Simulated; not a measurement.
A nudged elastic band was laid between two geometries of CH₆AlN (9 atoms, charge 0, multiplicity 1).

Method: RKS PBE0-D4/def2-SVP.

```
movable images  : 7
climbing image  : yes
spring          : 5.0 eV/Å²
optimiser       : quadratic models (default)
start path      : through a guess of the saddle point
force threshold : 0.05 eV/Å
iteration limit : 60
end points      : relaxed
```

Initial state:

```xyz
9
Properties=species:S:1:pos:R:3
Al 0.464 0.046 -0.090
N 0.774 -0.027 1.657
H 0.073 -0.095 2.387
H 1.699 -0.007 2.074
H 1.751 0.151 -1.018
C -1.376 -0.008 -0.756
H -1.884 -0.942 -0.463
H -1.980 0.820 -0.346
H -1.422 0.062 -1.854
```

Final state:

```xyz
9
Properties=species:S:1:pos:R:3
Al 0.556 0.394 -1.151
N 1.007 0.074 1.019
H 0.438 0.695 1.600
H 0.767 -0.880 1.297
H 1.983 0.230 1.268
C -1.362 -0.061 -0.684
H -1.471 -1.063 -0.222
H -1.798 0.664 0.034
H -2.021 -0.053 -1.569
```

**Question.** What changes between the two ends?

**Answer.** Bonds broken: Al1–H5. Bonds formed: N2–H5.

**Question.** Give the energies along the band, and the barrier.

**Answer.** The forces met the threshold. The highest image is number 2 of 0 to 8, 68.5 kcal/mol above the first end and 36.1 kcal/mol above the last; the last end lies 32.4 kcal/mol above the first. The profile has 2 maxima (images 2, 5) with wells between them (image 3): this band takes more than one step, which may be the mechanism or a detour left from its start path. Neighbouring images differ by up to 2.5 eV, so the band resolves the path poorly. A vibrational analysis at the climbing image gives one clearly imaginary mode, 1422i cm⁻¹: a first-order saddle point. The orbitals stay closed-shell, which can raise the energy where a bond breaks towards radicals; this wasn't checked here.

```
image  path coordinate (Å)  energy (kcal/mol)  Al1–H5 (Å)  N2–H5 (Å)
    0                 0.00                0.0        1.59       2.85
    1                 1.13               10.9        1.57       2.47
    2                 2.26               68.5        1.71       1.46
    3                 3.23               33.3        2.61       1.02
    4                 4.19               37.7        2.83       1.02
    5                 5.15               48.7        2.84       1.02
    6                 6.11               46.9        2.78       1.02
    7                 7.07               36.4        2.75       1.02
    8                 8.03               32.4        2.81       1.02
```

**Question.** What is the geometry of the highest image?

**Answer.** 
```xyz
9
Properties=species:S:1:pos:R:3:forces:R:3
Al 0.491 0.376 -0.513 0.00 0.03 -0.01
N 0.851 0.073 1.347 -0.04 -0.04 0.02
H 0.299 -0.369 2.095 0.01 0.00 0.00
H 1.659 0.532 1.767 0.02 0.01 -0.03
H 1.689 -0.526 0.316 0.02 -0.01 0.01
C -1.430 0.045 -0.819 0.00 0.00 0.00
H -1.621 -1.043 -0.759 0.00 0.00 0.01
H -2.043 0.532 -0.041 0.00 0.00 0.00
H -1.795 0.380 -1.803 0.00 0.00 0.00
```

The run took 6.6 min on 1 thread of Arm Neoverse V2 (shared host), peak memory 0.16 GiB.
